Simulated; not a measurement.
**Nudged elastic band run: C2H2N2**

The input (input.yaml):

```yaml
crystal:
  periodic: [false, false, false]
  atoms:
    - { symbol: C, position_ang: [-0.379476, 0.860832, -0.192845] }
    - { symbol: "N", position_ang: [-0.538237, -0.405414, -0.196322] }
    - { symbol: C, position_ang: [0.415748, -1.242046, 0.224852] }
    - { symbol: "N", position_ang: [1.164992, -2.066539, 0.566452] }
    - { symbol: H, position_ang: [0.542357, 1.362778, 0.147563] }
    - { symbol: H, position_ang: [-1.205384, 1.490389, -0.54969] }
basis:
  gaussian: { orbitals: def2-SVP }
hamiltonian:
  xc: b3lyp
neb:
  order_check: false
  images: 9
  f_tol: 0.03
  max_iterations: 60
  initial_path: idpp
  final_atoms:
    - { symbol: C, position_ang: [-0.21835879, 0.92522514, -0.13301921] }
    - { symbol: "N", position_ang: [0.65294237, 0.07533511, 0.25046814] }
    - { symbol: C, position_ang: [0.4174493, -1.2407183, 0.22695279] }
    - { symbol: "N", position_ang: [0.32748192, -2.40217867, 0.25218693] }
    - { symbol: H, position_ang: [0.03913149, 1.99123742, -0.08810348] }
    - { symbol: H, position_ang: [-1.21864629, 0.6510993, -0.50847516] }
```

Run as:

```bash
$ dft run input.yaml --threads 1 --pin off --max-ram 2048MiB --backend cpu --events-out ev --progress --plain --runs-dir out
```

Output, in part (warnings, iteration lines, the closing report on the highest movable image, with atoms numbered from 0):

```
NEB end point (image 0): max|allowed force component| = 1.414e-2 eV/Å (the criterion of neb.relax_end_points is 1.000e-2)
NEB end point (image 10): max|allowed force component| = 7.128e-3 eV/Å (the criterion of neb.relax_end_points is 1.000e-2)
NEB iter   1: max|band force component| = 3.211e0 eV/Å  barrier→ = 0.6652 eV  barrier← = 0.6652 eV  Δτ_max = 0.0393 Å  (273 SCF iters)
NEB iter   2: max|band force component| = 6.228e-1 eV/Å  barrier→ = 0.5932 eV  barrier← = 0.5932 eV  Δτ_max = 0.1871 Å  (239 SCF iters)
NEB iter   3: max|band force component| = 4.416e0 eV/Å  barrier→ = 0.9465 eV  barrier← = 0.9466 eV  Δτ_max = 0.1024 Å  (268 SCF iters)
NEB iter   4: max|band force component| = 9.197e-1 eV/Å  barrier→ = 0.5974 eV  barrier← = 0.5974 eV  Δτ_max = 0.1664 Å  (255 SCF iters)
NEB iter   5: max|band force component| = 2.886e0 eV/Å  barrier→ = 0.7658 eV  barrier← = 0.7659 eV  Δτ_max = 0.0880 Å  (250 SCF iters)
NEB iter   6: max|band force component| = 3.582e-1 eV/Å  barrier→ = 0.5774 eV  barrier← = 0.5774 eV  CI = image 5  Δτ_max = 0.0315 Å  (247 SCF iters)
NEB iter   7: max|band force component| = 1.399e-1 eV/Å  barrier→ = 0.5685 eV  barrier← = 0.5685 eV  CI = image 5  Δτ_max = 0.0060 Å  (218 SCF iters)
NEB iter   8: max|band force component| = 1.497e-1 eV/Å  barrier→ = 0.5682 eV  barrier← = 0.5683 eV  CI = image 5  Δτ_max = 0.0030 Å  (236 SCF iters)
NEB iter   9: max|band force component| = 5.900e-2 eV/Å  barrier→ = 0.5680 eV  barrier← = 0.5681 eV  CI = image 5  Δτ_max = 0.0060 Å  (200 SCF iters)
NEB iter  10: max|band force component| = 1.684e-2 eV/Å  barrier→ = 0.5680 eV  barrier← = 0.5680 eV  CI = image 5  Δτ_max = 0.0000 Å  (441 SCF iters)
Total energy: -5080.34270627 eV, -186.6991508756 hartree
Atom 0 at    -0.249656     1.010292    -0.150543 Å, force     0.004442    -0.003918    -0.007983 eV/Å
Atom 1 at     0.048716    -0.192063     0.025609 Å, force    -0.009127     0.011838     0.016859 eV/Å
Atom 2 at     0.350086    -1.415605     0.210834 Å, force     0.006427    -0.016898    -0.010193 eV/Å
Atom 3 at     0.628316    -2.545795     0.380832 Å, force    -0.001734     0.009162     0.001046 eV/Å
Atom 4 at     0.459407     1.828461     0.083349 Å, force    -0.003838    -0.001209    -0.001297 eV/Å
Atom 5 at    -1.236869     1.314709    -0.550071 Å, force     0.003830     0.001025     0.001569 eV/Å
Dipole moment:    -0.240269     0.973063    -0.145251 e Å
```

The run converged. A vibrational analysis at the climbing image gives one clearly imaginary mode, 348i cm⁻¹: a first-order saddle point.

Final band (atoms are numbered from 1 in the order of the input):

```csv
image,path coordinate (Å),energy (kJ/mol),angle C1–N2–C3 (°)
0,0.00,0.0,122
1,0.23,3.4,128
2,0.46,13.2,136
3,0.69,28.7,147
4,0.92,46.2,161
5,1.14,54.8,180
6,1.37,46.1,161
7,1.60,28.5,146
8,1.83,13.0,136
9,2.06,3.3,128
10,2.29,0.0,122
```

Time of the run: 2.6 min on 1 thread of Intel(R) Xeon(R) Processor @ 2.70GHz, with other jobs on the host, peak memory 0.13 GiB.
